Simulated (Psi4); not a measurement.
**[NO2]− (nitrite): r2SCAN/def2-TZVPD (sweep point 8)**

What is the vertical ionisation energy of [NO2]− (nitrite) at r2SCAN/def2-TZVPD (sweep point 8)? Input form: a Python script.

The calculation is run with Psi4 1.11.

4 further runs of the same task are left out: 4 that didn't finish.

### 1 The molecule

[NO2]− has 3 atoms, charge -1, and is taken as a singlet. As SMILES, `O=N[O-]`. The shape is that of a GFN2-xTB optimisation.

Bond lengths: O1–N2 1.272 Å, N2–O3 1.272 Å. Angles: O1–N2–O3 117.3°.

### 2 The energy at r2SCAN/def2-TZVPD (sweep point 8)

no2.py

```python
import psi4

psi4.set_memory('1600 MB')
psi4.set_num_threads(1)
psi4.core.set_output_file('no2.out', False)

geom = psi4.geometry("""
-1 1
O      0.332300     1.015250     0.295330
N      0.330220    -0.248730     0.154080
O     -0.662520    -0.766520    -0.449410
symmetry c1
""")

psi4.set_options({
    'basis': 'def2-TZVPD',
    'puream': True,
    'scf_type': 'pk',
    'dft_radial_points': 99,
    'dft_spherical_points': 590,
})

e_tot = psi4.energy("r2scan")
print(f'total energy {e_tot:.8f} hartree = {e_tot * 27.211386:.5f} eV')
```

Run with:

```bash
$ python no2.py
```

no2.out:

```text
[...]
  Running in c1 symmetry.
[...]
  Nuclear repulsion =   62.188361105263098
[...]
  Multiplicity = 1
[...]
  Nalpha       = 12
  Nbeta        = 12
[...]
    Number of basis functions: 117
[...]
   @RKS iter   1:  -204.94267410602282   -3.38570e-01   6.18861e-03 ADIIS/DIIS
[...]
   @RKS iter   9:  -205.14803792182525   -1.31084e-07   6.26901e-07 DIIS
[...]
    Orbital Energies [Eh]
    ---------------------
    Doubly Occupied:
       1A    -18.723868     2A    -18.723844     3A    -14.058187
       4A     -0.870007     5A     -0.709382     6A     -0.338268
       7A     -0.205252     8A     -0.189345     9A     -0.177981
      10A     -0.032812    11A     -0.001164    12A      0.040614
[...]
  @RKS Final Energy:  -205.14803792182525
   => Energetics <=
    Nuclear Repulsion Energy =             62.1883611052630982
    One-Electron Energy =                -411.0855270926770118
    Two-Electron Energy =                 167.8296072868555484
    DFT Exchange-Correlation Energy =     -24.0804792212668595
    Empirical Dispersion Energy =           0.0000000000000000
    VV10 Nonlocal Energy =                  0.0000000000000000
    Total Energy =                       -205.1480379218252494
[...]
 Multipole Moments:
 ------------------------------------------------------------------------------------
     Multipole            Electronic (a.u.)      Nuclear  (a.u.)        Total (a.u.)
 ------------------------------------------------------------------------------------
 L = 1.  Multiply by 2.5417464519 to convert [e a0] to [Debye]
 Dipole X            :          0.1285894           -0.0026976            0.1258919
 Dipole Y            :         -0.0880703            0.0018540           -0.0862163
 Dipole Z            :         -0.0000000           -0.0000000           -0.0000000
 Magnitude           :                                                    0.1525844
[...]
```

Standard output:

```text
total energy -205.14803792 hartree = -5582.36245 eV
```

Wall time 17 s (1 thread of Intel Xeon Platinum 8488C (Sapphire Rapids), shared host); peak memory 0.68 GiB.

### 3 Doublet neutral NO2 at the same level

calc.py

```python
import psi4

psi4.set_memory(1600000000)
psi4.set_num_threads(1)
psi4.set_output_file('output.dat', False)

molecule = psi4.geometry("""
0 2
O      0.332300     1.015250     0.295330
N      0.330220    -0.248730     0.154080
O     -0.662520    -0.766520    -0.449410
units angstrom
symmetry c1
""")

psi4.set_options({
    'reference': 'uks',
    'puream': True,
    'scf_type': 'pk',
    'dft_radial_points': 99,
    'dft_spherical_points': 590,
    'maxiter': 150,
})

e_tot, wfn = psi4.energy("r2scan/def2-TZVPD", return_wfn=True)
print('E =', round(e_tot, 9))
```

Run with:

```bash
$ python calc.py
```

output.dat:

```text
[...]
  Running in c1 symmetry.
[...]
  Nuclear repulsion =   62.188361105263098
[...]
  Multiplicity = 2
[...]
  Nalpha       = 12
  Nbeta        = 11
[...]
    Number of basis functions: 117
[...]
   @UKS iter   1:  -204.96773707671409   -3.63633e-01   4.37692e-03 DIIS/ADIIS
[...]
   @UKS iter   9:  -205.05305785707282   -3.08930e-08   5.66058e-07 DIIS
[...]
   @S^2 Observed:                7.561332590E-01
[...]
    Orbital Energies [Eh]
    ---------------------
    Alpha Occupied:
       1A    -19.073996     2A    -19.073988     3A    -14.411833
       4A     -1.205540     5A     -1.048047     6A     -0.670203
       7A     -0.532999     8A     -0.515408     9A     -0.507447
      10A     -0.346821    11A     -0.331607    12A     -0.312295
    Alpha Virtual:
      13A     -0.164322    14A      0.056979    15A      0.068010
      16A      0.078751    17A      0.081438    18A      0.114672
      19A      0.127324    20A      0.130457    21A      0.148209
      22A      0.181336    23A      0.232111    24A      0.263723
      25A      0.289437    26A      0.304903    27A      0.385353
[...]
  @UKS Final Energy:  -205.05305785707282
   => Energetics <=
    Nuclear Repulsion Energy =             62.1883611052630982
    One-Electron Energy =                -403.5535690821976118
    Two-Electron Energy =                 160.0566526514912766
    DFT Exchange-Correlation Energy =     -23.7445025316295784
    Empirical Dispersion Energy =           0.0000000000000000
    VV10 Nonlocal Energy =                  0.0000000000000000
    Total Energy =                       -205.0530578570728153
[...]
 Multipole Moments:
 ------------------------------------------------------------------------------------
     Multipole            Electronic (a.u.)      Nuclear  (a.u.)        Total (a.u.)
 ------------------------------------------------------------------------------------
 L = 1.  Multiply by 2.5417464519 to convert [e a0] to [Debye]
 Dipole X            :          0.1418339           -0.0026976            0.1391363
 Dipole Y            :         -0.0973373            0.0018540           -0.0954832
 Dipole Z            :         -0.0000000           -0.0000000           -0.0000000
 Magnitude           :                                                    0.1687482
[...]
```

On the terminal:

```text
E = -205.053057857
```

Wall time 25 s (1 thread of Intel Xeon Platinum 8488C (Sapphire Rapids), shared host); peak memory 0.68 GiB.

### 4 Outcome

Level: r2SCAN/def2-TZVPD (sweep point 8).

| quantity | value |
| --- | --- |
| singlet [NO2]−: total energy | -205.14804 Eh |
| singlet [NO2]−: HOMO energy | 1.11 eV |
| singlet [NO2]−: LUMO energy | 4.28 eV |
| singlet [NO2]−: HOMO–LUMO gap (to an unbound level, set by the basis) | 3.18 eV |
| doublet neutral NO2: total energy | -205.05306 Eh |
| doublet neutral NO2: dipole moment | 0.43 D |
| doublet neutral NO2: HOMO energy (highest over α and β) | -8.08 eV |
| doublet neutral NO2: LUMO energy (lowest over α and β) | -6.42 eV |
| doublet neutral NO2: ⟨S²⟩ | 0.756 |
| vertical detachment energy (to the doublet neutral) | 2.585 eV |

Removing an electron at fixed nuclei costs 2.58 eV (60 kcal/mol). −ε(HOMO) before ionisation, -1.11 eV, is 3.69 eV below this ionisation energy. The HOMO (singlet [NO2]−) lies at positive energy, 1.11 eV, as semi-local functionals often give for anions; only total energies tell whether the electron is bound.
